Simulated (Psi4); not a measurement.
# A workflow on OH (SMILES [OH]), part 3 of 4

Psi4 1.11. The steps go on from the part before.

## 6. The singlet cation: a geometry optimisation at PBE/def2-SVPD (density fitting) (run 5)

File input.inp:

```
memory 1600 mb

molecule {
  1 1
  O      0.416586    -0.133376     0.214914
  H     -0.427093     0.136740    -0.220335
  symmetry c1
}

set {
  basis              def2-SVPD
  geom_maxiter       50
  level_shift        0.3
  level_shift_cutoff 1e-09
  d_convergence      1e-06
  maxiter            150
}

result = optimize("pbe")
```

Run with:

```console
$ psi4 -n 1 input.inp input.out
```

input.out:

```text
Psi4 1.11 release

gradient() will perform analytic gradient computation.

   => Loading Basis Set <=

    Name: DEF2-SVPD
    Role: ORBITAL
    Keyword: BASIS

         ---------------------------------------------------------
                                   SCF
                              RKS Reference
                        1 Threads,   1525 MiB Core
         ---------------------------------------------------------

  ==> Geometry <==

    Molecular point group: c1
    Full point group: C_inf_v

    Geometry (in Angstrom), charge = 1, multiplicity = 1:

       Center              X                  Y                   Z               Mass
    ------------   -----------------  -----------------  -----------------  -----------------
         O            0.000000000000     0.000000000000     0.058504596294    15.994914619570
         H           -0.000000000000    -0.000000000000    -0.928510398779     1.007825032230

  Running in c1 symmetry.

  Rotational constants: A = ************  B =     18.25160  C =     18.25160 [cm^-1]
  Rotational constants: A = ************  B = 547169.06459  C = 547169.06459 [MHz]
  Nuclear repulsion =    4.289111823522973

  Charge       = 1
  Multiplicity = 1
  Electrons    = 8
  Nalpha       = 4
  Nbeta        = 4

  ==> Algorithm <==

  SCF Algorithm Type is DF.
  DIIS enabled.
  MOM disabled.
  Fractional occupation disabled.
  Guess Type is SAD.
  Energy threshold   = 1.00e-08
  Density threshold  = 1.00e-06
  Integral threshold = 1.00e-12

  ==> Primary Basis <==

  Basis Set: DEF2-SVPD
    Blend: DEF2-SVPD
    Number of shells: 13
    Number of basis functions: 31
    Number of Cartesian functions: 33
    Spherical Harmonics?: true
    Max angular momentum: 2

  ==> DFT Potential <==

   => LibXC <=

    Version 7.1.2

   => Composite Functional: PBE <=

    PBE GGA Exchange-Correlation Functional

    Deriv               =              1
    GGA                 =           TRUE
    Meta                =          FALSE

    Exchange Hybrid     =          FALSE
    MP2 Hybrid          =          FALSE

   => Exchange Functionals <=

    1.0000     XC_GGA_X_PBE

   => Correlation Functionals <=

    1.0000     XC_GGA_C_PBE

   => LibXC Density Thresholds  <==

    XC_GGA_C_PBE:  1.00E-12
    XC_GGA_X_PBE:  1.00E-15

   => Molecular Quadrature <=

    Radial Scheme          =       TREUTLER
    Pruning Scheme         =           NONE
    Nuclear Scheme         =       TREUTLER

    Blocking Scheme        =         OCTREE
    BS radius alpha        =              1
    Pruning alpha          =              1
    Radial Points          =             75
    Spherical Points       =            302
    Total Points           =          44593
    Total Blocks           =            399
    Max Points             =            256
    Max Functions          =             31
    Weights Tolerance      =       1.00E-15

   => Loading Basis Set <=

    Name: (DEF2-SVPD AUX)
    Role: JKFIT
    Keyword: DF_BASIS_SCF

  ==> Integral Setup <==

  DFHelper Memory: AOs need 0.001 GiB; user supplied 1.078 GiB.
  SCF_SUBTYPE=INCORE selected. In-core MEM_DF algorithm will be used.
  Using in-core AOs.

  ==> MemDFJK: Density-Fitted J/K Matrices <==

    J tasked:                   Yes
    K tasked:                    No
    wK tasked:                   No
    Memory [MiB]:              1103
    Algorithm:                 Core
    Schwarz Cutoff:           1E-12
    Mask sparsity (%):       0.0000
    Fitting Condition:        1E-10

   => Auxiliary Basis Set <=

  Basis Set: (DEF2-SVPD AUX)
    Blend: DEF2-UNIVERSAL-JKFIT
    Number of shells: 31
    Number of basis functions: 95
    Number of Cartesian functions: 113
    Spherical Harmonics?: true
    Max angular momentum: 4

  Cached 100.0% of DFT collocation blocks in 0.040 [GiB].

  Minimum eigenvalue in the overlap matrix is 6.6778509001E-03.
  Reciprocal condition number of the overlap matrix is 1.7736330922E-03.
    Using symmetric orthogonalization.

  ==> Pre-Iterations <==

  SCF Guess: Superposition of Atomic Densities via on-the-fly atomic UHF (no occupation information).

   -------------------------
    Irrep   Nso     Nmo
   -------------------------
     A         31      31
   -------------------------
    Total      31      31
   -------------------------

  ==> Iterations <==

                           Total Energy        Delta E     RMS |[F,P]|

   @DF-RKS iter SAD:   -75.27965044196571   -7.52797e+01   0.00000e+00
   @DF-RKS iter   1:   -74.98517063025793    2.94480e-01   3.89228e-03 ADIIS/DIIS/SHIFT
   @DF-RKS iter   2:   -74.99129551109483   -6.12488e-03   1.82049e-03 ADIIS/DIIS/SHIFT
   @DF-RKS iter   3:   -74.99246846020317   -1.17295e-03   1.69806e-04 ADIIS/DIIS/SHIFT
   @DF-RKS iter   4:   -74.99247971768226   -1.12575e-05   3.72998e-05 DIIS/SHIFT
   @DF-RKS iter   5:   -74.99248031846842   -6.00786e-07   6.55404e-06 DIIS/SHIFT
   @DF-RKS iter   6:   -74.99248034830707   -2.98386e-08   1.28298e-06 DIIS/SHIFT
   @DF-RKS iter   7:   -74.99248034997814   -1.67107e-09   3.46738e-07 DIIS/SHIFT
  Energy and wave function converged.

  ==> Post-Iterations <==

   Electrons on quadrature grid:
      Ntotal   =    8.0000000524 ; deviation = 5.244e-08

    Orbital Energies [Eh]
    ---------------------

    Doubly Occupied:

       1A    -19.453416     2A     -1.418490     3A     -0.913091
       4A     -0.790059

    Virtual:

[... 16 lines left out ...]
    Nuclear Repulsion Energy =              4.2891118235229726
[... 2 lines left out ...]
    DFT Exchange-Correlation Energy =      -8.3655732177650872
[... 2 lines left out ...]
    Total Energy =                        -74.9924803499781376
[... 16 lines left out ...]
 Dipole Z            :          0.0251256           -0.8701690           -0.8450435
[... 106 lines left out ...]
	Measures of convergence in internal coordinates in au.
[... 78 lines left out ...]
    Weights Tolerance      =       1.00E-15
[... 42 lines left out ...]
   @DF-RKS iter   1:   -74.99030185791041   -4.40250e-02   3.96023e-03 ADIIS/DIIS/SHIFT
[... 2 lines left out ...]
   @DF-RKS iter   4:   -74.99534113278017   -6.57385e-05   7.62373e-05 DIIS/SHIFT
[... 2 lines left out ...]
   @DF-RKS iter   7:   -74.99534392243535   -5.50799e-09   8.72442e-07 DIIS/SHIFT
[... 13 lines left out ...]
  @DF-RKS Final Energy:   -74.99534392243535
[... 5 lines left out ...]
    Two-Electron Energy =                  36.3768952638319547
[... 2 lines left out ...]
    VV10 Nonlocal Energy =                  0.0000000000000000
[... 16 lines left out ...]
 Dipole Y            :          0.0000000           -0.0000000            0.0000000
[... 74 lines left out ...]
	                                 ==> Convergence Check <==
[... 8 lines left out ...]
	  Convergence Criteria     1.00e-06 *    3.00e-04 *             o    1.20e-03 *             o
[... 82 lines left out ...]
   @DF-RKS iter   0:   -74.98456028654216   -7.49846e+01   7.13026e-04 SHIFT
[... 2 lines left out ...]
   @DF-RKS iter   3:   -74.99542873195408   -9.06581e-05   3.38650e-04 ADIIS/DIIS/SHIFT
[... 2 lines left out ...]
   @DF-RKS iter   6:   -74.99547391737249   -5.61262e-08   2.38645e-06 DIIS/SHIFT
[... 8 lines left out ...]
    Final Occupation by Irrep:
[... 10 lines left out ...]
    One-Electron Energy =                -107.0253190669574366
[... 2 lines left out ...]
    Empirical Dispersion Energy =           0.0000000000000000
[... 16 lines left out ...]
 Dipole X            :          0.0000000           -0.0000000            0.0000000
[... 41 lines left out ...]
    Weights Tolerance      =       1.00E-15
[... 40 lines left out ...]
	   Step    Total Energy     Delta E     Max Force     RMS Force      Max Disp      RMS Disp
[... 82 lines left out ...]
                           Total Energy        Delta E     RMS |[F,P]|
[... 3 lines left out ...]
   @DF-RKS iter   2:   -74.99536809604064   -4.40544e-03   5.18417e-04 ADIIS/DIIS/SHIFT
[... 2 lines left out ...]
   @DF-RKS iter   5:   -74.99547940333011   -1.42222e-06   7.47118e-06 DIIS/SHIFT
[... 2 lines left out ...]
  Energy and wave function converged.
[... 16 lines left out ...]
    Nuclear Repulsion Energy =              4.0145327978443612
[... 2 lines left out ...]
    DFT Exchange-Correlation Energy =      -8.3425825152937279
[... 2 lines left out ...]
    Total Energy =                        -74.9954794525067001
[... 16 lines left out ...]
 Dipole Z            :          0.0196927           -0.9296854           -0.9099926
[... 75 lines left out ...]
	Measures of convergence in internal coordinates in au.
[... 67 lines left out ...]
    Weights Tolerance      =       1.00E-15
[... 11 lines left out ...]
  Cached 100.0% of DFT collocation blocks in 0.040 [GiB].

  Minimum eigenvalue in the overlap matrix is 7.2386517782E-03.
  Reciprocal condition number of the overlap matrix is 1.9444282803E-03.
    Using symmetric orthogonalization.

  ==> Iterations <==

                           Total Energy        Delta E     RMS |[F,P]|

   @DF-RKS iter   0:   -74.99500344707789   -7.49950e+01   3.05510e-05 SHIFT
   @DF-RKS iter   1:   -74.99097350584152    4.02994e-03   3.79682e-03 ADIIS/DIIS/SHIFT
   @DF-RKS iter   2:   -74.99537288624654   -4.39938e-03   5.06372e-04 ADIIS/DIIS/SHIFT
   @DF-RKS iter   3:   -74.99544456076256   -7.16745e-05   2.97032e-04 ADIIS/DIIS/SHIFT
   @DF-RKS iter   4:   -74.99547831003116   -3.37493e-05   5.14854e-05 DIIS/SHIFT
   @DF-RKS iter   5:   -74.99547965100057   -1.34097e-06   7.24142e-06 DIIS/SHIFT
   @DF-RKS iter   6:   -74.99547969373138   -4.27308e-08   2.16650e-06 DIIS/SHIFT
   @DF-RKS iter   7:   -74.99547969772519   -3.99380e-09   7.11181e-07 DIIS/SHIFT
  Energy and wave function converged.

  ==> Post-Iterations <==

   Electrons on quadrature grid:
      Ntotal   =    8.0000000025 ; deviation = 2.522e-09

    Orbital Energies [Eh]
    ---------------------

    Doubly Occupied:

       1A    -19.446099     2A     -1.394542     3A     -0.896360
       4A     -0.780148

    Virtual:

       5A     -0.533560     6A     -0.053280     7A      0.150453
       8A      0.164262     9A      0.170652    10A      0.214387
      11A      0.277271    12A      0.282830    13A      0.345939
[... 5 lines of this table left out ...]
      29A      2.607468    30A      2.658048    31A      3.396941

    Final Occupation by Irrep:
              A
    DOCC [     4 ]
    NA   [     4 ]
    NB   [     4 ]

  @DF-RKS Final Energy:   -74.99547969772519

   => Energetics <=

    Nuclear Repulsion Energy =              4.0124798586240402
    One-Electron Energy =                -107.0075578890757129
    Two-Electron Energy =                  36.3420109490625336
    DFT Exchange-Correlation Energy =      -8.3424126163360430
    Empirical Dispersion Energy =           0.0000000000000000
    VV10 Nonlocal Energy =                  0.0000000000000000
    Total Energy =                        -74.9954796977251874

Computation Completed

Properties will be evaluated at   0.000000,   0.000000,   0.000000 [a0]

Properties computed using the SCF density matrix

 Multipole Moments:

 ------------------------------------------------------------------------------------
     Multipole            Electronic (a.u.)      Nuclear  (a.u.)        Total (a.u.)
 ------------------------------------------------------------------------------------

 L = 1.  Multiply by 2.5417464519 to convert [e a0] to [Debye]
 Dipole X            :         -0.0000000           -0.0000000           -0.0000000
 Dipole Y            :         -0.0000000           -0.0000000           -0.0000000
 Dipole Z            :          0.0196331           -0.9301610           -0.9105279
 Magnitude           :                                                    0.9105279

 ------------------------------------------------------------------------------------

	total time  =          1 seconds =       0.02 minutes

         ------------------------------------------------------------
                                   SCF GRAD
         ------------------------------------------------------------

  ==> Geometry <==

    Molecular point group: c1
    Full point group: C_inf_v

    Geometry (in Angstrom), charge = 1, multiplicity = 1:

       Center              X                  Y                   Z               Mass
    ------------   -----------------  -----------------  -----------------  -----------------
         O            0.000000000000     0.000000000000     0.062538072348    15.994914619570
         H           -0.000000000000    -0.000000000000    -0.992524590773     1.007825032230

  Nuclear repulsion =    4.012479858624040

   => Molecular Quadrature <=

    Radial Scheme          =       TREUTLER
    Pruning Scheme         =           NONE
    Nuclear Scheme         =       TREUTLER

    Blocking Scheme        =         OCTREE
    BS radius alpha        =              1
    Pruning alpha          =              1
    Radial Points          =             75
    Spherical Points       =            302
    Total Points           =          44604
    Total Blocks           =            398
    Max Points             =            256
    Max Functions          =             31
    Weights Tolerance      =       1.00E-15

  -Total Gradient:
     Atom            X                  Y                   Z
    ------   -----------------  -----------------  -----------------
       1       -0.000000000000     0.000000000000    -0.000085776727
       2        0.000000000000     0.000000000000     0.000083827403

	total time  =          0 seconds =       0.00 minutes

    			-----------------------------------------

    			 OPTKING 3.0: for geometry optimizations

    			        with contributions from

    			-----------------------------------------

	                            ===> Fragment 1 <==

	 Z (Atomic Numbers)          Masses                          Geom
	       8.000000            15.994915          0.00000000  0.00000000  0.11817983
	       1.000000             1.007825         -0.00000000 -0.00000000 -1.87559965

	 - Coordinate -           - BOHR/RAD -       - ANG/DEG -
	 R(1,2)           =         1.993779           1.055063

	        --- Internal Coordinate Step in ANG or DEG, aJ/ANG or AJ/DEG ---
	-------------------------------------------------------------------------------
	           Coordinate      Previous         Force          Change          New
	           ----------      --------        ------          ------        ------
	               R(1,2)       1.05506        0.00070        0.00011       1.05518
	-------------------------------------------------------------------------------

	                                 ==> Convergence Check <==

	Measures of convergence in internal coordinates in au.

	Criteria marked as inactive (o), active & met (*), and active & unmet ( ).

	----------------------------------------------------------------------------------------------
	   Step    Total Energy     Delta E     Max Force     RMS Force      Max Disp      RMS Disp
	----------------------------------------------------------------------------------------------
	  Convergence Criteria     1.00e-06 *    3.00e-04 *             o    1.20e-03 *             o
	----------------------------------------------------------------------------------------------
	     5     -74.99547970   -2.45e-07 *    8.48e-05 *    8.48e-05 o    2.17e-04 *    2.17e-04 o  ~
	----------------------------------------------------------------------------------------------

Next Geometry in Ang
	Fragment 1 (Ang)

	    O   0.0000000000   0.0000000000   0.0625954313
	    H  -0.0000000000  -0.0000000000  -0.9925819497

    Final optimized geometry and variables:
    Molecular point group: c1
    Full point group: C_inf_v

    Geometry (in Angstrom), charge = 1, multiplicity = 1:

    O            0.000000000000     0.000000000000     0.062538072348
    H           -0.000000000000    -0.000000000000    -0.992524590773

    Psi4 run time: 0:00:03.88

[set-up sections that repeat, and orbital energies of the middle runs, are left out above]
```

On the terminal:

```text
Optimizer: Optimization complete!
```

It took 4.8 s on 1 thread of Intel Xeon 6975P-C (Granite Rapids), shared host; peak memory 0.26 GiB.

The path in brief:

```
step  energy from the first frame kept (eV)  largest force (eV/Å)
   0                                 0.0000                2.5911
   1                                -0.0779                0.4872
   2                                -0.0815                0.0979
   3                                -0.0816                0.0206
   4                                -0.0816                0.0044
```

After the run. Bond lengths: O1–H2 1.055 Å.

## 7. The singlet anion: the energy at PBE/def2-SVPD (density fitting) (run 6)

File calc.inp:

```
memory 1600 mb

molecule geom {
  -1 1
  O      0.416586    -0.133376     0.214914
  H     -0.427093     0.136740    -0.220335
  units angstrom
  symmetry c1
}

set basis def2-SVPD
set reference rks

e, wfn = energy('pbe', return_wfn=True)
print_variables()
```

Run with:

```console
$ psi4 -i calc.inp -o calc.out -n 1
```

calc.out, cut to the lines that bear on the results:

```text
[...]
  Running in c1 symmetry.
[...]
  Nuclear repulsion =    4.289111823522973
[...]
  Multiplicity = 1
[...]
  Nalpha       = 5
  Nbeta        = 5
[...]
    Number of basis functions: 31
[...]
   @DF-RKS iter   1:   -75.26184268369238    1.78078e-02   3.07352e-02 DIIS/ADIIS
[...]
   @DF-RKS iter   8:   -75.67170491480103   -5.01483e-08   6.86675e-07 DIIS
[...]
    Orbital Energies [Eh]
    ---------------------
    Doubly Occupied:
       1A    -18.418103     2A     -0.499148     3A     -0.049103
       4A      0.082759     5A      0.082759
[...]
  @DF-RKS Final Energy:   -75.67170491480103
   => Energetics <=
    Nuclear Repulsion Energy =              4.2891118235229726
    One-Electron Energy =                -115.8903582201192961
    Two-Electron Energy =                  44.9330541721036099
    DFT Exchange-Correlation Energy =      -9.0035126903083142
    Empirical Dispersion Energy =           0.0000000000000000
    VV10 Nonlocal Energy =                  0.0000000000000000
    Total Energy =                        -75.6717049148010261
[...]
```

Wall time 1.9 s (1 thread of Intel Xeon 6975P-C (Granite Rapids), shared host); peak memory 0.23 GiB.

[end of part 3 of 4]
